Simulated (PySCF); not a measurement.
Unrelated species, one level of theory. Computed with TDDFT PBE0/def2-SVPD, vertical, gas phase, core orbitals frozen in the response (PySCF 2.14.0, density-fitted response routines). Geometries: PBE0-D3(BJ)/def2-SVP; one conformer of each isolated species. Triplets are in the Tamm–Dancoff approximation. Relativistic effects are left out although some hold elements past zinc.

Problem. Rank by computed HOMO–LUMO gap, lowest first.
A. `C(F)C(F)CF`
B. `C=C1C=CC=C(Br)C=C1`
C. `COc1ccc(OC)cc1`
D. `C=Cc1cccc(Br)c1`
E. `CSc1ccnc(Cl)c1F`
F. `[C@H](C(=S)C)(CCCF)Cl`

Solution. B (3.59 eV), F (4.19 eV), D (5.39 eV), C (5.55 eV), E (5.72 eV), A (10.23 eV).

```
             SMILES  gap (eV)  α (au)  first f ≥ 0.01 (nm)  HOMO (eV)  T1 (eV)  S1 (eV)    S1 mainly
 C=C1C=CC=C(Br)C=C1      3.59   128.9                  483      -5.82        –     2.57    H→L (98%)
CC(=S)[C@H](Cl)CCCF      4.19   110.6                  236      -6.72     1.94     2.44   H→L (100%)
    C=Cc1cccc(Br)c1      5.39   120.6                  269      -6.86        –     4.61    H→L (38%)
     COc1ccc(OC)cc1      5.55   105.8                  266      -5.84     3.59     4.66    H→L (91%)
    CSc1ccnc(Cl)c1F      5.72   115.8                  254      -7.02     3.76     4.88  H→L+1 (41%)
           FCC(F)CF     10.23    40.8                  138      -9.60     8.58     8.95    H→L (96%)
```

H and L stand for HOMO and LUMO; a dash means that no computed state gives the value.

- `C=C1C=CC=C(Br)C=C1`: Löwdin shares by element: HOMO carbon 54% or more (atoms not listed hold the other 46%); LUMO carbon 64% or more (atoms not listed hold the other 36%).
- `CC(=S)[C@H](Cl)CCCF`: S1 has the pattern of n→π* at C=S.
- `C=Cc1cccc(Br)c1`: Löwdin shares by element: HOMO carbon 59% or more (atoms not listed hold the other 41%); LUMO carbon 59% or more (atoms not listed hold the other 41%).
- `COc1ccc(OC)cc1`: Löwdin shares by element: HOMO oxygen 31%, carbon 28% or more (atoms not listed hold the other 41%); LUMO carbon 72% or more (atoms not listed hold the other 28%).
- `CSc1ccnc(Cl)c1F`: Löwdin shares by element: HOMO sulfur 48%, carbon 21% or more, nitrogen 7% (atoms not listed hold the other 24%); LUMO carbon 47% or more, nitrogen 21% (atoms not listed hold the other 32%).
- `FCC(F)CF`: Löwdin shares by element: HOMO carbon 34% or more, fluorine 31% or more (atoms not listed hold the other 35%); LUMO carbon 48%, hydrogen 11% or more (atoms not listed hold the other 40%).

Run times: 6 timed runs behind this (TDDFT PBE0/def2-SVPD; inputs of 11 to 20 atoms) needed 77 s to 12 min of wall time each (median 3.3 min), on one thread of Arm Neoverse N1 or Arm Neoverse V1 (where recorded). Some hosts were shared, so the times are rough.
